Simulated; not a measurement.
Born–Oppenheimer molecular dynamics of CH4NSi (7 atoms, charge 1, multiplicity 1). It starts from a relaxed structure.

All numbers below come from RKS CAM-B3LYP/def2-SVP.

| Quantity | Value |
| --- | --- |
| ensemble | NVT, Nosé–Hoover chain |
| time step | 0.5 fs |
| steps asked | 300 |
| set temperature | 300 K |
| thermostat | time constant 300 fs, chain length 5 |
| seed | 736325 |

First frame:

```xyz
7
Properties=species:S:1:pos:R:3
C -0.958 0.617 -0.402
Si 0.490 -0.318 0.201
N 1.685 -1.085 0.707
H -1.742 -0.101 -0.691
H -0.648 1.220 -1.270
H -1.314 1.268 0.412
H 2.487 -1.601 1.043
```

(1) What does the run give?

(2) What happens to the structure?

(3) How do temperature and energy run in time?

Results:

(1) All steps were run.

```json
{
  "steps done": "300",
  "time covered": "150 fs",
  "mean temperature over the second half": "157 K",
  "spread of the potential energy over the second half": "4.6 meV per atom",
  "mean potential energy of the second half above the start": "14.3 meV per atom"
}
```

The conserved energy stayed within 0.13 meV per atom of its start (net change 0.12 meV per atom), so the integration is sound. The mean temperature of the second half is 48 % below the set value. A run of 0.15 ps of so small a system gives no equilibrium averages. Limits of this set-up: the dipole of an ion depends on the origin.

(2) The same pairs are bonded in the first frame and the last. Pairs count as bonded within 1.25 times the sum of covalent radii (0.12 Å more for H–H). This is one draw of velocities; another would differ in detail.

(3) 
| time (fs) | T (K) | potential energy less start (eV) | conserved less start (meV/atom) |
| --- | --- | --- | --- |
| 0.0 | 300 | 0.000 | 0.00 |
| 5.0 | 145 | 0.101 | 0.05 |
| 10.0 | 87 | 0.138 | 0.06 |
| 15.0 | 130 | 0.111 | 0.08 |
| 20.0 | 154 | 0.095 | 0.11 |
| 25.0 | 190 | 0.072 | 0.08 |
| 30.0 | 100 | 0.131 | 0.09 |
| 35.0 | 178 | 0.080 | 0.05 |
| 40.0 | 181 | 0.078 | 0.04 |
| 45.0 | 122 | 0.117 | 0.05 |
| 50.0 | 102 | 0.130 | 0.08 |
| 55.0 | 180 | 0.080 | 0.08 |
| 60.0 | 196 | 0.070 | 0.09 |
| 65.0 | 128 | 0.114 | 0.10 |
| 70.0 | 90 | 0.139 | 0.08 |
| 75.0 | 152 | 0.099 | 0.05 |
| 80.0 | 250 | 0.036 | 0.02 |
| 85.0 | 127 | 0.116 | 0.04 |
| 90.0 | 110 | 0.128 | 0.05 |
| 95.0 | 173 | 0.088 | 0.09 |
| 100.0 | 194 | 0.075 | 0.10 |
| 105.0 | 153 | 0.102 | 0.10 |
| 110.0 | 48 | 0.170 | 0.11 |
| 115.0 | 153 | 0.103 | 0.06 |
| 120.0 | 261 | 0.033 | 0.01 |
| 125.0 | 161 | 0.099 | 0.04 |
| 130.0 | 152 | 0.105 | 0.04 |
| 135.0 | 141 | 0.113 | 0.07 |
| 140.0 | 154 | 0.106 | 0.10 |
| 145.0 | 154 | 0.107 | 0.11 |
| 150.0 | 107 | 0.138 | 0.12 |

Run time: 6.2 min on 1 CPU thread of a shared host.
